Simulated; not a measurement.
This script for an active-space calculation of B2H4S, SMILES BSB with the DFT code, driven from Python holds a mistake.

The script, `cas.py`:
```python
'''Active-space calculation on B2H4S.'''

import warnings

import dft as az

BASIS = '6-31G*'

GEOMETRY = '''
B    -1.22230   -0.17350   -0.47210
S    -0.40390   -0.71850    1.07690
B     1.19560    0.06870    0.53790
H    -1.20770   -0.80200   -1.45030
H    -1.80790    0.91510   -0.51770
H     1.47620    1.19540    0.86050
H     2.03130   -0.55320   -0.08090
'''


def main() -> None:
    warnings.simplefilter('ignore', az.DeckWarning)

    mol = az.Crystal.molecule()
    for line in GEOMETRY.strip().splitlines():
        symbol, *xyz = line.split()
        mol = mol.atom(symbol, [float(v) for v in xyz])

    model = mol.calculation()
    model = model.basis(gaussian=BASIS)
    model = model.correlation(active_electrons=4, active_orbitals=4)
    for method in ['sc_nevpt2']:
        data = (model if method is None else model.correlation(method)).run().report
        space = data['configurations']
        state = space['states'][0]
        print(method or 'casscf', f'total {data["free_energy"] / 27.211386246:.6f} Ha, active-space state {state["energy"]["hartree"]:.6f} Ha, mean field {data["reference_energy_ev"] / 27.211386246:.6f} Ha')
        print('  determinants', state['n_determinants'], ' natural occupations', [round(n, 3) for n in space['natural_occupations']])


if __name__ == '__main__':
    main()
```

Running `python cas.py` prints:
```text
Traceback (most recent call last):
  File "cas.py", line 40, in <module>
    main()
    ~~~~^^
  File "cas.py", line 35, in main
    print(method or 'casscf', f'total {data["free_energy"] / 27.211386246:.6f} Ha, active-space state {state["energy"]["hartree"]:.6f} Ha, mean field {data["reference_energy_ev"] / 27.211386246:.6f} Ha')
                                       ~~~~^^^^^^^^^^^^^^^
KeyError: 'free_energy'
```

Why does it end like this?

The fault: the report has no such key (the free energy stands under free_energy_ev). The correction:

```diff
--- before
+++ after
@@ -34,3 +34,3 @@
         state = space['states'][0]
-        print(method or 'casscf', f'total {data["free_energy"] / 27.211386246:.6f} Ha, active-space state {state["energy"]["hartree"]:.6f} Ha, mean field {data["reference_energy_ev"] / 27.211386246:.6f} Ha')
+        print(method or 'casscf', f'total {data["free_energy_ev"] / 27.211386246:.6f} Ha, active-space state {state["energy"]["hartree"]:.6f} Ha, mean field {data["reference_energy_ev"] / 27.211386246:.6f} Ha')
         print('  determinants', state['n_determinants'], ' natural occupations', [round(n, 3) for n in space['natural_occupations']])
```

The mended script runs so:

```console
$ python cas.py
sc_nevpt2 total -449.452657 Ha, active-space state -449.213794 Ha, mean field -449.183548 Ha
  determinants 36  natural occupations [1.983, 1.97, 0.026, 0.022]
```

Reading the output:
- Total energies depend on the basis set; only differences at equal settings carry meaning.
- The geometry is a force-field or estimated start, not a minimum of this method, and the basis set is short of its limit. The active space starts as a window about the frontier orbitals and is then optimised, not chosen by chemistry.
- Hardware and time: 2.6 s on 1 thread of Arm Neoverse V1, with other jobs on the host, peak memory 0.16 GiB.
